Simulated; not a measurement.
A nudged elastic band was laid between two geometries of AlH5N (7 atoms, charge 0, multiplicity 2).

The calculation used UKS BLYP-D4/def2-SVP.

```
movable images  : 5
climbing image  : yes
spring          : 5.0 eV/Å²
optimiser       : quadratic models (default)
start path      : through a guess of the saddle point
force threshold : 0.05 eV/Å
iteration limit : 60
end points      : relaxed
```

Initial state:

```xyz
7
Properties=species:S:1:pos:R:3
Al -0.011 -0.017 0.695
H 0.598 -1.530 1.228
H 1.172 0.815 0.007
H -1.461 -0.216 0.048
N -0.121 0.348 2.549
H -0.871 0.002 3.164
H 0.693 0.598 3.129
```

Final state:

```xyz
7
Properties=species:S:1:pos:R:3
Al -0.255 -0.194 0.238
H 0.942 -0.837 2.570
H 1.144 0.501 -0.193
H -1.561 0.763 0.297
N 0.116 -0.265 2.334
H -0.680 -0.651 2.865
H 0.293 0.683 2.708
```

Task: Which bonds break or form, and what moves?

Result: Bonds broken: Al1–H2. Bonds formed: H2–N5.

Task: What energy profile does the band end with?

Result: The forces met the threshold. The highest image is number 1 of 0 to 6, 0.52 eV above the first end and 1.06 eV above the last; the last end lies 0.53 eV below the first. A vibrational analysis at the climbing image gives one clearly imaginary mode, 1272i cm⁻¹: a first-order saddle point.

```
image  path coordinate (Å)  energy (eV)  Al1–H2 (Å)  H2–N5 (Å)
    0                 0.00         0.00        1.72       2.41
    1                 0.94         0.52        1.81       1.41
    2                 1.41        -0.17        2.16       1.05
    3                 1.88        -0.46        2.55       1.03
    4                 2.35        -0.51        2.72       1.03
    5                 2.82        -0.53        2.71       1.03
    6                 3.29        -0.53        2.70       1.03
```

Task: What is the geometry of the highest image?

Result: 
```xyz
7
Properties=species:S:1:pos:R:3:forces:R:3
Al -0.009 -0.038 0.513 0.00 0.00 0.00
H 0.417 -1.078 1.931 0.00 0.00 0.00
H 1.173 0.814 -0.134 0.00 0.00 0.00
H -1.484 -0.191 -0.071 0.00 0.00 0.00
N -0.033 0.145 2.468 0.00 0.00 0.01
H -0.822 -0.125 3.073 0.00 0.00 0.00
H 0.758 0.472 3.039 0.00 0.00 0.00
```

Task: What are the harmonic wavenumbers there?

Result: 1272i, 342, 420, 480, 575, 644, 693, 743, 960, 1344, 1468, 1858, 1881, 3376, 3491 cm⁻¹.

The run took 100 s on 1 thread of Intel(R) Xeon(R) 6975P-C (Granite Rapids) (shared host), peak memory 0.14 GiB.
